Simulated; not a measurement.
A nudged elastic band was laid between two geometries of CH5B + FH (9 atoms, charge 0, multiplicity 1).

The calculation used an electronic-structure code, RKS B3LYP-D4/def2-SVP.

- movable images: 7
- climbing image: yes
- spring: 5.0 eV/Å²
- optimiser: quadratic models (default)
- start path: through a guess of the saddle point
- force threshold: 0.03 eV/Å
- iteration limit: 60
- end points: relaxed

First end point:

```xyz
9
Properties=species:S:1:pos:R:3
B 0.083 -0.114 0.034
H 0.132 -0.396 1.220
C 1.400 -0.060 -0.805
H 1.591 -1.109 -1.114
H 1.309 0.522 -1.735
H 2.290 0.270 -0.248
H -1.000 -0.168 -0.495
F -0.112 1.965 0.770
H -0.105 1.491 1.573
```

Last end point:

```xyz
9
Properties=species:S:1:pos:R:3
B 0.000 0.666 -0.654
H 0.103 -0.309 2.692
C 1.401 0.072 -0.996
H 1.465 -0.953 -0.584
H 1.510 -0.047 -2.088
H 2.245 0.662 -0.607
H -1.041 0.190 -1.054
F -0.109 1.745 0.118
H 0.015 0.376 2.372
```

Question: Which bonds break or form, and what moves?

Answer: Bonds broken: B1–H2, F8–H9. Bonds formed: B1–F8, H2–H9. CH5B + FH becomes CH4BF + H2.

Question: Give the energies along the band, and the barrier.

Answer: The forces met the threshold. The highest image is number 2 of 0 to 8, 0.40 eV above the first end and 1.84 eV above the last; the last end lies 1.44 eV below the first. A vibrational analysis at the climbing image gives one clearly imaginary mode, 1105i cm⁻¹: a first-order saddle point. The orbitals stay closed-shell, which can raise the energy where a bond breaks towards radicals; this wasn't checked here.

| image | path coordinate (Å) | energy (eV) | B1–H2 (Å) | F8–H9 (Å) | B1–F8 (Å) |
| --- | --- | --- | --- | --- | --- |
| 0 | 0.00 | 0.00 | 1.22 | 0.93 | 2.21 |
| 1 | 0.44 | 0.08 | 1.24 | 0.95 | 2.00 |
| 2 | 0.88 | 0.40 | 1.34 | 1.15 | 1.67 |
| 3 | 1.36 | -0.50 | 1.61 | 1.62 | 1.43 |
| 4 | 1.83 | -1.17 | 2.02 | 2.07 | 1.35 |
| 5 | 2.31 | -1.38 | 2.43 | 2.46 | 1.33 |
| 6 | 2.78 | -1.43 | 2.83 | 2.73 | 1.33 |
| 7 | 3.26 | -1.44 | 3.18 | 2.74 | 1.33 |
| 8 | 3.73 | -1.44 | 3.49 | 2.64 | 1.33 |

Question: What is the geometry of the highest image?

Answer: 
```xyz
9
Properties=species:S:1:pos:R:3
B 0.043 0.215 0.033
H 0.135 -0.155 1.313
C 1.378 -0.007 -0.759
H 1.523 -1.083 -0.960
H 1.324 0.493 -1.742
H 2.273 0.364 -0.235
H -1.041 -0.108 -0.377
F -0.077 1.781 0.599
H 0.031 0.901 1.328
```

Question: What are the harmonic wavenumbers there?

Answer: 1105i, 180, 292, 569, 667, 822, 902, 980, 1064, 1091, 1181, 1321, 1361, 1437, 1445, 1900, 2198, 2634, 3023, 3094, 3115 cm⁻¹.

Run time: 83 s on 2 threads of Arm Neoverse V2, on a shared host, peak memory 0.13 GiB.
